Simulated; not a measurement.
System: sum formula H4BSiO2, charge 0, multiplicity 2. It need not be the lowest isomer of its formula. SMILES: [O]B(O)[SiH3]
Geometry from a B3LYP-D3(BJ)/def2-TZVP optimisation:
```
B
O 1 1.2762
O 1 1.3526 2 144.38
H 3 0.9664 1 113.46 2 0.00
Si 1 2.1467 2 91.99 3 180.00
H 5 1.4747 1 108.51 2 60.79
H 5 1.4747 6 111.73 1 119.59
H 5 1.4879 6 110.16 7 122.78
```
Charge 0, spin multiplicity 2.


Wanted: enthalpy of formation at 298 K (from the atomisation energy, B3LYP-D3(BJ)/def2-TZVP harmonic zero-point and thermal terms from the program, and the atoms' enthalpies of formation in the G2/97 table, which holds older values for B and Si; no spin-orbit terms, and no core term in the frozen-core levels), in kcal/mol. Cores are frozen in the correlated levels unless marked. UHF or UKS for open shells. Spin-orbit coupling is left out. Non-relativistic. The coupled-cluster limit lacks core correlation, which all-electron functionals hold. Basis-set limits of correlation are two-point, X^-3; Hartree-Fock from the larger set.

| level | program | enthalpy of formation at 298 K (kcal/mol) |
|---|---|---|
| HF/6-31G | unnamed code | 179.9 |
| HF/aug-cc-pV(T+d)Z | unnamed code | 103.6 |
| PBE/def2-TZVPD | unnamed code | -102.6 |
| PBE0-D4/def2-TZVP | unnamed code + dftd4 | -86.4 |
| r2SCAN0/def2-TZVPD | unnamed code | -79.3 |
| LC-wPBE-D4/def2-TZVPD | unnamed code + dftd4 | -89.5 |
| LC-wPBE/def2-TZVPD | unnamed code | -86.0 |

Predict the CCSD(T)/CBS(aug-cc-pV(T+d)Z,aug-cc-pV(Q+d)Z) result.

-88.6 kcal/mol, so LC-wPBE/def2-TZVPD differs from it by 2.6 kcal/mol.
